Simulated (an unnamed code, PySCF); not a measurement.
Species: BH (charge 0, singlet). 
Coordinates optimised at B3LYP-D3(BJ)/def2-TZVP (unnamed code):
```xyz
2

B      0.0000     0.0000    -0.2055
H      0.0000     0.0000     1.0276
```

Total electronic energies in hartree. Cores are frozen in the correlated levels unless marked. No spin-orbit coupling. No relativistic terms. CBS(X,Y): correlation extrapolated as X^-3; Hartree-Fock from the larger set (for Q and 5 zeta extrapolated as (X+1)exp(-9√X)).

The Hartree-Fock reference is unstable (checked in the largest basis), which strains HF and MP2. 

| level | program | energy (Eh) |
|---|---|---|
| HF/def2-TZVPP | unnamed code | -25.13041 |
| HF/CBS(cc-pVQZ,cc-pV5Z) | unnamed code | -25.1316 |
| HF-D4/def2-TZVPD | PySCF + dftd4 | -25.13129 |
| PBE0-D4/def2-TZVPD | unnamed code + dftd4 | -25.24775 |
| PBE0/def2-QZVPP | unnamed code | -25.24924 |
| r2SCANh/def2-TZVPD | unnamed code | -25.26356 |
| r2SCAN0/def2-TZVPD | unnamed code | -25.26434 |
| LC-wPBE/def2-TZVPD | unnamed code | -25.26003 |
| wB97X/def2-TZVPD | unnamed code | -25.28514 |
| MP2/6-31G | unnamed code | -25.14680 |
| CCSD/def2-QZVPP | unnamed code | -25.23277 |
| CCSD(T)/6-31G* | unnamed code | -25.19830 |
| CCSD(T)/cc-pVDZ | PySCF | -25.21466 |
| CCSD(T)/cc-pV5Z | unnamed code | -25.23621 |
| CCSD(T)/CBS(cc-pVQZ,cc-pV5Z) | unnamed code | -25.2372 |

Totals of different functionals don't rank their quality; only differences between species are comparable.
